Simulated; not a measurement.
Rock-salt SnTe (cubic form, which distorts at low temperature) was calculated with PBEsol-D3(BJ) (plane waves, PAW).

Run with plane-wave cutoff 520 eV, 10×10×10 k mesh, Fermi–Dirac smearing 0.01 eV, scalar-relativistic PAW data made under PBE.

Properties against volume:

```json
[
 {"V (Å³/atom)": "27.995", "P (GPa)": "3.72", "direct gap at Γ (eV)": "6.009"},
 {"V (Å³/atom)": "28.591", "P (GPa)": "2.34", "direct gap at Γ (eV)": "5.906"},
 {"V (Å³/atom)": "29.186", "P (GPa)": "1.11", "direct gap at Γ (eV)": "5.804"},
 {"V (Å³/atom)": "29.782", "P (GPa)": "0.00", "direct gap at Γ (eV)": "5.705"},
 {"V (Å³/atom)": "30.378", "P (GPa)": "-0.99", "direct gap at Γ (eV)": "5.608"},
 {"V (Å³/atom)": "30.973", "P (GPa)": "-1.88", "direct gap at Γ (eV)": "5.513"},
 {"V (Å³/atom)": "31.569", "P (GPa)": "-2.67", "direct gap at Γ (eV)": "5.421"}
]
```

The fundamental gap (0.23 eV at the equilibrium volume, with added k points) lies elsewhere than Γ–Γ.

Note: symmetry holds this phase in the static calculation, where it need not be a minimum.

Spin–orbit coupling is not included; it can close the smallest gap of 0.23 eV.
